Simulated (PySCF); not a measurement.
C₃H₆O, SMILES CCC=O, point group C1.

Force field and properties: PBE0/pcSseg-1 (PySCF, grid level 2). Vibrational terms come from second-order perturbation theory with semi-diagonal cubic constants, by steps of ±0.6 along the normal coordinates of each isotopologue. The parent has the commonest isotopes.

Equilibrium geometry (Å):

| atom | x | y | z |
| --- | --- | --- | --- |
| C1 | -1.1016 | 0.3273 | 0.1876 |
| C2 | 0.0672 | -0.5192 | -0.3017 |
| C3 | 1.4025 | 0.0744 | 0.0462 |
| O4 | 2.3154 | -0.5287 | 0.5439 |
| H5 | -1.0490 | 1.3513 | -0.2017 |
| H6 | -1.1209 | 0.3855 | 1.2816 |
| H7 | -2.0549 | -0.0996 | -0.1388 |
| H8 | 0.0341 | -0.5921 | -1.4002 |
| H9 | 0.0332 | -1.5408 | 0.0920 |
| H10 | 1.5095 | 1.1606 | -0.1989 |

(1) Give the equilibrium and ground-state rotational constants (MHz) of parent; ¹³C at 2; ¹³C at 1.

(2) How is the parent's vibrational correction B0 − Be made up?

(3) And its quartic centrifugal distortion constants from the harmonic force field?

A mode lies under 250 cm⁻¹, where this perturbation treatment is rough. Internal rotors are held in one well.

Results:

(1) 
```
 species     Ae      Be      Ce     A0      B0      C0  Δ0 (u Å²)  harmonic ZPE (cm⁻¹)
  parent  27382  4280.5  4107.2  28405  4214.5  4014.8    -11.828                18547
¹³C at 2  26892  4268.1  4085.6  27900  4202.8  3994.9    -11.855                18502
¹³C at 1  27234  4165.8    4000  28284  4099.9  3909.2    -11.856                18508
```

Δ0 = Ic − Ia − Ib from the ground-state constants.

(2) 
| axis | harmonic | Coriolis | cubic | total (MHz) |
| --- | --- | --- | --- | --- |
| a | 178 | -265 | 1110 | 1020 |
| b | 6.1 | -6.81 | -65.4 | -66.1 |
| c | 5.51 | -3.68 | -94.3 | -92.4 |

(3) Asymmetric top, A reduction, Ir representation: ΔJ = 5.24 kHz, ΔJK = -157 kHz, ΔK = 2080 kHz, δJ = -0.662 kHz, δK = 19.4 kHz.

The PySCF run behind this (10 atoms in its input) needed 16 min of wall time on one thread of Intel Xeon 6975P-C, with a peak memory of 0.57 GiB. The host was shared with other jobs.
